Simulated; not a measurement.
The volume per atom in a series of structures.

Cell A: BeSi (zinc blende, F-43m), 2 atoms in the cell; this is a structure built by hand that this text hasn't matched to a measured one, k-point mesh 12×12×12 on the run's own vectors.
```
BeSi
1.0
    0.00000     2.57068     2.57068
    2.57068     0.00000     2.57068
    2.57068     2.57068     0.00000
Be Si
1 1
Cartesian
  0.00000   0.00000   0.00000
  1.28534   1.28534   1.28534
```

Cell B: BeSi (Fd-3m), 4 atoms in the cell; this is a structure built by hand that this text hasn't matched to a measured one, k-point mesh 12×12×12 on the run's own vectors.
```
CELL_PARAMETERS angstrom
      0.00000     2.84629     2.84629
      2.84629     0.00000     2.84629
      2.84629     2.84629     0.00000
ATOMIC_POSITIONS crystal
  Be 0.00000 0.00000 0.00000
  Be 0.25000 0.25000 0.25000
  Si 0.50000 0.50000 0.50000
  Si 0.75000 0.75000 0.75000
```

Cell C: BeSi (CsCl type, Pm-3m), 2 atoms in the cell; this is a structure built by hand that this text hasn't matched to a measured one, k-point mesh 12×12×12 on the run's own vectors.
```yaml
crystal:
  lattice:
    - [2.83747, 0.00000, 0.00000]
    - [0.00000, 2.83747, 0.00000]
    - [0.00000, 0.00000, 2.83747]
  atoms:
    - { symbol: Be, position: [0.00000, 0.00000, 0.00000] }
    - { symbol: Si, position: [0.50000, 0.50000, 0.50000] }
```

Plane-wave PAW calculations with the program, its default PAW set. Each column's cells are at rest at that level. The structures are the rest points that the relaxations reached, not proven lowest. The meshes named are those of the closing points.

Values (Å³):

```json
[
 {"system": "A", "PBE": "16.99", "r2SCAN (own geometry)": "17.01"},
 {"system": "B", "PBE": "11.53", "r2SCAN (own geometry)": "11.23"},
 {"system": "C", "PBE": "11.42", "r2SCAN (own geometry)": "11.03"}
]
```

With PBE the value is lowest for C and highest for A. With r2SCAN (own geometry) the value is lowest for C and highest for A.
